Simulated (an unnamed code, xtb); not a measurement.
## Redistribution: C3H4 + C4H8O → C3H4O + C4H8

Gas-phase species: C3H4 (propyne) `C#CC`, singlet; C4H8O `C=CCCO`, singlet; C3H4O (propargyl alcohol) `C#CCO`, singlet; C4H8 `C=CCC`, singlet. The partners trade H for OH; both sit on C, so the bond types are kept.

Shapes, held fixed at every level: PBE0-D4/def2-TZVP. Flexible molecules stand in one conformer, not always the lowest. Programs: unnamed code, xtb 6.7.1. Electronic energies: no zero-point or thermal term.

```json
{"level": "GFN2-xTB", "kind": "semi-empirical", "ΔE (kJ/mol)": "+9.1", "less CCSD(T)/CBS estimate": "-5.8"}
{"level": "HF/def2-TZVPP", "kind": "Hartree–Fock", "ΔE (kJ/mol)": "+8.4", "less CCSD(T)/CBS estimate": "-6.5"}
{"level": "PBE-D4/def2-TZVPP", "kind": "GGA", "ΔE (kJ/mol)": "+13.9", "less CCSD(T)/CBS estimate": "-1.0"}
{"level": "B3LYP-D4/def2-TZVPP", "kind": "global hybrid", "ΔE (kJ/mol)": "+13.1", "less CCSD(T)/CBS estimate": "-1.8"}
{"level": "wB97M-V/def2-TZVPP", "kind": "range-separated hybrid", "ΔE (kJ/mol)": "+15.7", "less CCSD(T)/CBS estimate": "+0.8"}
{"level": "wB97X-V/def2-TZVPP", "kind": "range-separated hybrid", "ΔE (kJ/mol)": "+15.3", "less CCSD(T)/CBS estimate": "+0.4"}
{"level": "MP2/def2-TZVPP", "kind": "perturbation theory", "ΔE (kJ/mol)": "+14.4", "less CCSD(T)/CBS estimate": "-0.5"}
{"level": "CCSD(T)/CBS estimate", "kind": "coupled cluster or CI", "ΔE (kJ/mol)": "+14.9", "less CCSD(T)/CBS estimate": "0.0"}
```

The highest level, CCSD(T)/CBS estimate, gives ΔE = +14.9 kJ/mol; the levels span +8.4 to +15.7. The column of differences is taken from that level and isn't an error. No measured value is set beside it here. The CBS estimate extrapolates MP2 from def2-TZVPP and def2-QZVPP and adds CCSD(T) − MP2 in the triple-zeta set, cores frozen.

Cost: CCSD(T)/def2-TZVPP single point in the unnamed code (4 runs, 7 to 13 atoms), 7 s to 3.7 min each on 2 to 4 threads. Some hosts were shared, so the times are rough. The unnamed code was a development build.
